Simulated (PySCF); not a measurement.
# C2H3N (isocyanomethane) at BLYP/def2-SVPD

Aim: the vertical ionisation energy of C2H3N (isocyanomethane) at BLYP/def2-SVPD, from 2 runs. The job is set up through a Python script.

Program for the calculation: PySCF 2.14.0.

2 further runs of the same task are left out: 1 that didn't finish, 1 set aside as unsound or not needed.

**1. The system as given**

The species is C2H3N (6 atoms), meant as a singlet with charge 0. As SMILES, `[C-]#[N+]C`. The coordinates come from a GFN2-xTB relaxation.

Bond lengths: C1–N2 1.161 Å, N2–C3 1.396 Å, C3–H4 1.091 Å, C3–H5 1.091 Å, C3–H6 1.091 Å. Angles: C1–N2–C3 179.8°, N2–C3–H4 109.4°, N2–C3–H5 109.5°, N2–C3–H6 109.4°, H4–C3–H5 109.5°, H4–C3–H6 109.5°, H5–C3–H6 109.5°.

**2. A single-point energy at BLYP/def2-SVPD**

Input file mol.xyz:

```xyz
6
C2H3N
C      0.795140    -1.710370     0.877810
N      0.349100    -0.756470     0.387710
C     -0.182290     0.392490    -0.201380
H     -1.130340     0.148150    -0.683830
H      0.517240     0.775730    -0.946310
H     -0.348860     1.150470     0.566000
```

Input file job.py:

```python
# isocyanomethane
from pyscf import gto, dft

molecule = gto.M(
    atom='mol.xyz',
    max_memory=1860,
    verbose=4,
    basis='def2-svpd',
    charge=0,
)

mf = dft.RKS(molecule)
mf.xc = 'blyp'
mf.conv_tol = 1e-10
mf.grids.level = 5
mf.kernel()
if not mf.converged:
    mf = mf.newton().run(mf.mo_coeff, mf.mo_occ)

e_tot = mf.e_tot
print('Final energy', e_tot)
```

Started as:

```console
$ OMP_NUM_THREADS=1 python job.py
```

The program printed:

```text
PySCF version 2.14.0

[... 74 lines left out ...]
converged SCF energy = -132.575496443608
Final energy -132.57549644360842
```

It took 9.6 s on 1 thread of Arm Neoverse V1, shared host; peak memory 0.4 GiB.

**3. The doublet cation, same level**

Input file job.py:

```python
from pyscf import gto, dft

molecule = gto.M(
    atom='''
C        0.795140      -1.710370       0.877810
N        0.349100      -0.756470       0.387710
C       -0.182290       0.392490      -0.201380
H       -1.130340       0.148150      -0.683830
H        0.517240       0.775730      -0.946310
H       -0.348860       1.150470       0.566000
''',
    spin=1,
    verbose=3,
    basis='def2-svpd',
    max_memory=1860,
    charge=1,
)

mf = dft.UKS(molecule, xc='blyp')
mf.grids.level = 5
mf.conv_tol = 1e-10
mf.kernel()
if not mf.converged:
    mf = mf.newton().run(mf.mo_coeff, mf.mo_occ)

energy = mf.e_tot
print(f'total energy: {energy:.8f} hartree')
```

Started as:

```console
$ OMP_NUM_THREADS=1 python job.py
```

The program printed:

```text
WARN: HOMO -0.321109796554323 >= LUMO -0.321109796554322

WARN: HOMO -0.556039302217392 >= LUMO -0.556009797247944

converged SCF energy = -132.169363498317  <S^2> = 0.77047232  2S+1 = 2.0203686
total energy: -132.16936350 hartree
```

Wall time 23 s (1 thread of Arm Neoverse V1, shared host); peak memory 0.42 GiB.

**4. What came out**

Level: BLYP/def2-SVPD.

```
                                          quantity          value
                       singlet C2H3N: total energy  -132.57550 Eh
                      singlet C2H3N: dipole moment         3.93 D
                        singlet C2H3N: HOMO energy       -6.87 eV
                        singlet C2H3N: LUMO energy       -0.25 eV
                      singlet C2H3N: HOMO–LUMO gap        6.62 eV
                      doublet cation: total energy  -132.16936 Eh
doublet cation: HOMO energy (highest over α and β)      -15.64 eV
 doublet cation: LUMO energy (lowest over α and β)      -14.82 eV
                              doublet cation: ⟨S²⟩          0.770
vertical ionisation energy (to the doublet cation)      11.051 eV
```

What this shows: The vertical ionisation energy comes to 11.05 eV (255 kcal/mol). The negative HOMO energy of the first species, 6.87 eV, lies 4.18 eV below that difference. Mulliken charges (singlet C2H3N) run from -0.71 on C1 to +0.98 on C3; in a basis this large or diffuse they mean little.
